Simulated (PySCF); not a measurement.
Computed data sheet: oxalyl fluoride, `O=C(F)C(=O)F`

Species: oxalyl fluoride, C₂F₂O₂.
Z-matrix (Å and degrees, PBE0-D3(BJ)/def2-SVP geometry), rows numbered from 1:
```
O 
C   1  1.1779
F   2  1.3163  1  124.17
C   2  1.5298  1  125.78  3   179.88
O   4  1.1779  2  125.88  1  -179.13
F   4  1.3163  2  110.02  1     0.80
```

**PBE0-D3(BJ)/def2-SVP geometry optimisation, gas phase (PySCF)**

```
Point group                  : C2h
Rotational constants A, B, C : 5.997, 3.587, 2.245 GHz
```

**CAM-B3LYP/def2-SVPD ground state, ΔSCF and vertical TDDFT (core frozen in the response) (PySCF)**

```
Dipole moment                                                     : 0.00 D by symmetry (numerical residue 0.01 D)
HOMO energy                                                       : -11.36 eV
LUMO energy                                                       : -2.26 eV
HOMO–LUMO gap                                                     : 9.10 eV
Lowest singlet excitation                                         : 4.46 eV (278 nm, f = 0.000)
Strongest line among the 10 lowest singlet transitions            : S4 at 8.13 eV (152 nm, f = 0.229)
Lowest triplet excitation (Tamm–Dancoff)                          : 3.86 eV
Static isotropic polarisability                                   : 31.1 au
Vertical ionisation energy                                        : 12.65 eV
Vertical electron affinity                                        : 1.12 eV
Electronic spatial extent ⟨r²⟩ about the centre of nuclear charge : 466 bohr²
```

From PBE0/pcSseg-1 ground state and GIAO shieldings, non-relativistic (PySCF):

```
Lowest Hirshfeld atomic charge                              : -0.19 e on O1/O5
Highest Hirshfeld atomic charge                             : +0.24 e on C2/C4
13C chemical shifts (computed TMS as zero) by class         : 150.5 (C2/C4) ppm
Isotropic shieldings of nuclei other than C and H, by class : -137 (O1/O5), 148 (F3/F6) ppm
Mayer bond orders between heavy atoms                       : O1–C2 2.09, C2–F3 1.04, C2–C4 0.88, C4–O5 2.09, C4–F6 1.04
```

**B3LYP/pcJ-1 indirect spin-spin coupling, non-relativistic, gas phase (PySCF)**

```
Largest of the computed one-bond spin–spin couplings (means over like bonds) : 19F–13C -437.7 (F3–C2 and 1 like it), 13C–13C +126.7 (C2–C4), 17O–13C +23.4 (O1–C2 and 1 like it) Hz
```

**delta-SCF UKS SCAN, pcX-2 on the ionised atom, pcseg-1 elsewhere, spin-free X2C (PySCF)**

```
Core binding energies : C1s 297.7 (C2/C4), O1s 540.4 (O1/O5), F1s 695.0 (F3/F6) eV
```

Monoisotopic mass (most abundant isotopes): 93.9866 u.

S1 lies 4.64 eV below the HOMO–LUMO gap; its leading configuration is HOMO→LUMO, weight 0.97. No computed singlet falls in the visible range (750 to 380 nm, 1.65 to 3.26 eV); S1 lies 1.20 eV above its blue end. The ΔSCF ionisation energy exceeds −ε(HOMO) by 1.29 eV with CAM-B3LYP. From the two ΔSCF values, the fundamental gap I − A is 11.53 eV and the Mulliken electronegativity (I + A)/2 is 6.89 eV. The principal polarisabilities are 21.3, 31.5 and 40.3 au; their mean is the isotropic value. The vertical singlet–triplet gap S1 − T1 is 0.60 eV (TDDFT singlet less Tamm–Dancoff triplet; S1: HOMO→LUMO, weight 0.97; T1: HOMO→LUMO, weight 0.96). The 10 singlets span 4.46 to 10.09 eV, and their oscillator strengths add up to 0.36.

One conformer stands for the species.

Timing: 5 timed runs behind this (inputs of 6 atoms) needed 6.5 to 26 s of wall time each (median 14 s), on one thread of Arm Neoverse V1. For example: PBE0/pcSseg-1 NMR shielding, 6.5 s; B3LYP/pcJ-1 indirect spin-spin coupling, 14 s; PBE0-D3(BJ)/def2-SVP geometry optimisation, 14 s; TDDFT CAM-B3LYP/def2-SVPD, 26 s. Each time covers all that its run computed. The hosts were shared with other jobs, which can slow a run.
